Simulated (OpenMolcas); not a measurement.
**BNH3 (SMILES B[NH]), step by step**

Wanted: the energy (ROHF/ANO-RCC-VTZP), then the excited states (CASSCF(5,6)/ANO-RCC-VTZP), then the excited states, then the vertical excitations (MC-PDFT[tOPBE](5,6)/ANO-RCC-VTZP), then energy and gradient (CASSCF(5,6)/ANO-RCC-VTZP), then the excited states (CASPT2(5,6)/ANO-RCC-VTZP) of BNH3. 

The calculation is run with OpenMolcas 26.06.

1 further run of the same task is left out (it didn't finish).

**1. The structure to begin with**

BNH3: 5 atoms, total charge 0, spin state doublet. SMILES: `B[NH]`. The shape is that of a PBE0-D4/def2-TZVP optimisation.

Bond lengths: B1–N2 1.329 Å, B1–H3 1.210 Å, B1–H4 1.204 Å, N2–H5 0.999 Å. Angles: B1–N2–H5 163.9°, N2–B1–H3 118.8°, N2–B1–H4 121.2°, H3–B1–H4 119.9°.

**2. The energy at ROHF/ANO-RCC-VTZP (DKH2, RICD fitting, scramble 0.25) (run 1)**

Input file step1.inp:

```
* BH3N Hartree-Fock
>>> EXPORT MOLCAS_PRINT=2

&GATEWAY
 Coord
 5
 angstrom
 B       -0.310800      -0.370100      -0.091600
 N        0.531200       0.655200      -0.019800
 H       -0.414800      -1.107400       0.862500
 H       -0.964100      -0.573100      -1.081900
 H        1.208400       1.321700       0.289300
 Basis
 ANO-RCC-VTZP
 Group
 NoSym
 RICD

&SEWARD

&SCF
 UHF
 Spin
 2
 Scramble
 0.25
 PrOrbitals
 0

&RASSCF
 FileOrb
 $Project.UnaOrb
 Spin
 2
 Nactel
 1 0 0
 Inactive
 7
 Ras2
 1
 OutOrbitals
 Canonical
 OrbListing
 NoCore
```

On the command line:

```console
$ export MOLCAS_MEM=1860
$ pymolcas step1.inp > step1.log
```

Standard output:

```text
--- Start Module: gateway ---
[...]
--- Stop Module: gateway /rc=_RC_ALL_IS_WELL_ ---
[...]
      Basis functions          102
[...]
--- Start Module: scf ---
[...]
       Convergence after  19 Iterations
[...]
::    Total SCF energy                                -80.9143474988
[...]
      Total spin, S                                     0.5118356315
[...]
--- Stop Module: scf /rc=_RC_ALL_IS_WELL_ ---
[...]
--- Start Module: rasscf ---
[...]
      Number of active orbitals                  1
[...]
      Spin quantum number                      0.5
[...]
      Active orbitals                            1
[...]
      Number of CSFs                             1
[...]
      Number of root(s) required                 1
[...]
      Convergence after  9 iterations
[...]
      printout of CI-coefficients larger than  0.05 for root  1
      energy=     -80.907962
      conf/sym  1     Coeff  Weight
             1  u   1.00000 1.00000
      Natural orbitals and occupation numbers for root  1
      sym 1:   1.000000
      ************************************************************************************************************************
      *                                                    Final results                                                     *
[...]
::    RASSCF root number  1 Total energy:    -80.90796205
[...]
      Total electronic charge=   15.000000
      Total            charge=   -0.000000
[...]
      Dipole Moment (debye):
      Origin of the operator (angstrom)=    0.1371    0.1690   -0.0433
                   X=  1.0890E+00               Y=  1.1485E+00               Z=  3.7701E-01           Total=  1.6270E+00
      Quadrupole Moment (debye*angstrom):
[...]
--- Stop Module: rasscf /rc=_RC_ALL_IS_WELL_ ---
[...]
```

Run time: 18 s. Hardware: 1 thread of AMD EPYC 7R43 (Zen 3), shared host; peak memory 0.079 GiB.

**3. The vertical excitations at CASSCF(5,6)/ANO-RCC-VTZP (DKH2, RICD fitting, 6 states averaged) (run 2)**

Input file step2.inp:

```
* BH3N CASSCF

&GATEWAY
  Coord
  5
  angstrom
  B       -0.310800      -0.370100      -0.091600
  N        0.531200       0.655200      -0.019800
  H       -0.414800      -1.107400       0.862500
  H       -0.964100      -0.573100      -1.081900
  H        1.208400       1.321700       0.289300
  Basis = ANO-RCC-VTZP
  Group = NoSym
  RICD

&SEWARD

&RASSCF
  FileOrb = $CurrDir/step1.RasOrb
  Spin = 2
  Nactel = 5 0 0
  Inactive = 5
  Ras2 = 6
  CIRoot = 6 6 1
  OrbListing = NoCore
  OrbAppear = Compact
```

On the command line:

```console
$ export MOLCAS_MEM=1860
$ pymolcas step2.inp > step2.log
```

Standard output:

```text
--- Start Module: gateway ---
[...]
--- Stop Module: gateway /rc=_RC_ALL_IS_WELL_ ---
[...]
--- Start Module: seward ---
[...]
      Basis functions          102
--- Stop Module: seward /rc=_RC_ALL_IS_WELL_ ---
[...]
--- Start Module: rasscf ---
[...]
      Number of active orbitals                  6
[...]
      Spin quantum number                      0.5
[...]
      Active orbitals                            6
[...]
      Number of CSFs                           210
[...]
      Number of root(s) required                 6
[...]
      Convergence after 84 iterations
[...]
      printout of CI-coefficients larger than  0.05 for root  1
      energy=     -80.926273
      conf/sym  111111     Coeff  Weight
             1  22u000  -0.95477 0.91159
             3  u22000   0.23468 0.05508
            12  u2d00u  -0.05832 0.00340
            17  ud20u0   0.06645 0.00442
            29  uu20d0   0.07553 0.00570
            36  2u00du   0.05084 0.00258
[...]
      Natural orbitals and occupation numbers for root  1
      sym 1:   1.983899   1.962322   1.006332   0.000063   0.037894   0.009490
      Natural orbitals and occupation numbers for root  2
      sym 1:   1.998216   0.998786   1.979372   0.000067   0.008367   0.015192
      Natural orbitals and occupation numbers for root  3
      sym 1:   1.106710   1.803408   1.871971   0.000100   0.197814   0.019997
      Natural orbitals and occupation numbers for root  4
      sym 1:   1.868383   1.965002   0.152720   0.000196   1.010370   0.003329
      Natural orbitals and occupation numbers for root  5
      sym 1:   1.888895   1.901313   0.158821   0.973464   0.073923   0.003584
      Natural orbitals and occupation numbers for root  6
      sym 1:   1.964906   1.042815   0.990634   0.029069   0.956824   0.015752
      ************************************************************************************************************************
      *                                                    Final results                                                     *
[...]
::    RASSCF root number  1 Total energy:    -80.92627308
::    RASSCF root number  2 Total energy:    -80.86005324
::    RASSCF root number  3 Total energy:    -80.73233356
::    RASSCF root number  4 Total energy:    -80.69166912
::    RASSCF root number  5 Total energy:    -80.66951185
::    RASSCF root number  6 Total energy:    -80.66602845
[...]
      Total electronic charge=   15.000000
      Total            charge=   -0.000000
[...]
      Dipole Moment (debye):
      Origin of the operator (angstrom)=    0.1371    0.1690   -0.0433
                   X=  2.2439E+00               Y=  2.4519E+00               Z=  6.3552E-01           Total=  3.3839E+00
      Quadrupole Moment (debye*angstrom):
[...]
--- Stop Module: rasscf /rc=_RC_ALL_IS_WELL_ ---
[...]
```

Wall time 52 s (1 thread of AMD EPYC 7R43 (Zen 3), shared host); peak memory 0.079 GiB.

The roots found:

```tsv
excited state	energy (eV)
1	1.802
2	5.277
3	6.384
4	6.987
5	7.082
```

**4. The excited states at CASSCF(5,6)/ANO-RCC-VTZP (DKH2, RICD fitting, 6 states averaged) (run 3)**

Input file step3.input:

```
&gateway
  coord
  5
  angstrom
  B       -0.310800      -0.370100      -0.091600
  N        0.531200       0.655200      -0.019800
  H       -0.414800      -1.107400       0.862500
  H       -0.964100      -0.573100      -1.081900
  H        1.208400       1.321700       0.289300
  basis=ANO-RCC-VTZP
  group=NoSym
  ricd

&seward

&rasscf
  fileorb=$CurrDir/step2.RasOrb
  spin=2
  nactel=5 0 0
  inactive=5
  ras2=6
  ciroot=6 6 1
  orblisting=NoCore
  orbappear=Compact

&rassi
  nrofjobiphs=1 all
```

On the command line:

```console
$ export MOLCAS_MEM=1860
$ pymolcas step3.input > step3.log
```

Standard output:

```text
--- Start Module: gateway ---
[...]
--- Stop Module: gateway /rc=_RC_ALL_IS_WELL_ ---
[...]
      Basis functions          102
[...]
--- Start Module: rasscf ---
[...]
      Number of active orbitals                  6
[...]
      Spin quantum number                      0.5
[...]
      Active orbitals                            6
[...]
      Number of CSFs                           210
[...]
      Number of root(s) required                 6
[...]
      Convergence after  4 iterations
[...]
      printout of CI-coefficients larger than  0.05 for root  1
      energy=     -80.926274
      conf/sym  111111     Coeff  Weight
             1  22u000  -0.95477 0.91159
             3  u22000   0.23468 0.05507
            12  u2d00u  -0.05832 0.00340
            17  ud20u0   0.06645 0.00442
            29  uu20d0   0.07553 0.00570
            36  2u00du   0.05084 0.00258
[...]
      Natural orbitals and occupation numbers for root  1
      sym 1:   1.983898   1.962323   1.006332   0.000063   0.037893   0.009490
      Natural orbitals and occupation numbers for root  2
      sym 1:   1.998216   0.998786   1.979373   0.000067   0.008367   0.015192
      Natural orbitals and occupation numbers for root  3
      sym 1:   1.106710   1.803411   1.871971   0.000100   0.197811   0.019998
      Natural orbitals and occupation numbers for root  4
      sym 1:   1.868382   1.965002   0.152721   0.000196   1.010370   0.003329
      Natural orbitals and occupation numbers for root  5
      sym 1:   1.888897   1.901293   0.158840   0.973443   0.073942   0.003585
      Natural orbitals and occupation numbers for root  6
      sym 1:   1.964902   1.042830   0.990616   0.029088   0.956809   0.015755
      ************************************************************************************************************************
      *                                                    Final results                                                     *
[...]
::    RASSCF root number  1 Total energy:    -80.92627374
::    RASSCF root number  2 Total energy:    -80.86005198
[...]
      Total electronic charge=   15.000000
      Total            charge=   -0.000000
[...]
      Dipole Moment (debye):
      Origin of the operator (angstrom)=    0.1371    0.1690   -0.0433
                   X=  2.2437E+00               Y=  2.4518E+00               Z=  6.3544E-01           Total=  3.3836E+00
      Quadrupole Moment (debye*angstrom):
[...]
--- Stop Module: rasscf /rc=_RC_ALL_IS_WELL_ ---
[...]
--- Start Module: rassi ---
[...]
::    RASSI State    3     Total energy:     -80.73233280877639
::    RASSI State    4     Total energy:     -80.69166940131012
::    RASSI State    5     Total energy:     -80.66951241247779
::    RASSI State    6     Total energy:     -80.66602897498856
[...]
  SPIN-FREE ENERGIES:
  (Shifted by EMIN (a.u.) =        -80.9262737424)
 SF State       Relative EMIN(au)   Rel lowest level(eV)    D:o, cm**(-1)
     1             0.0000000000        0.0000000000              0.0000
     2             0.0662217670        1.8019860791          14533.9979
     3             0.1939409336        5.2774016528          42565.1149
     4             0.2346043411        6.3839093394          51489.7013
     5             0.2567613299        6.9868317206          56352.5982
     6             0.2602447674        7.0816208836          57117.1244
[...]
--- Stop Module: rassi /rc=_RC_ALL_IS_WELL_ ---
[...]
```

Wall time 15 s (1 thread of AMD EPYC 7R43 (Zen 3), shared host); peak memory 0.079 GiB.

The roots found:

```tsv
excited state	energy (eV)	strength
1	1.802	0.0001
2	5.277	0.0343
3	6.384	0.0000
4	6.987	0.0029
5	7.082	0.0070
```

(Continued in part 2 of 2.)
